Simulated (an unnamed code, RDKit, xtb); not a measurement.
Species: methanol, CH₄O, net charge 0, singlet state. SMILES: CO

Atoms: C1, O2, H3, H4, H5, H6. Bonds: C1-O2, C1-H3, C1-H5, C1-H6, O2-H4.

Optimised bond lengths (Å) and angles (degrees) at several levels: GFN-FF with xtb; UFF with RDKit; HF/def2-TZVP with the unnamed code; wB97X-V/def2-TZVP with the unnamed code; MP2/def2-TZVP with the unnamed code.

```
coordinate  GFN-FF    UFF  HF/def2-TZVP  wB97X-V/def2-TZVP  MP2/def2-TZVP
----------  ------  -----  ------------  -----------------  -------------
C1-O2        1.398  1.398         1.398              1.418          1.420
C1-H3        1.091  1.109         1.081              1.091          1.088
C1-H5        1.092  1.112         1.087              1.098          1.094
O2-H4        0.985  0.992         0.941              0.961          0.963
O2-C1-H3     108.4  109.2         107.4              106.9          106.7
O2-C1-H5     110.6  110.2         111.9              112.1          112.1
```
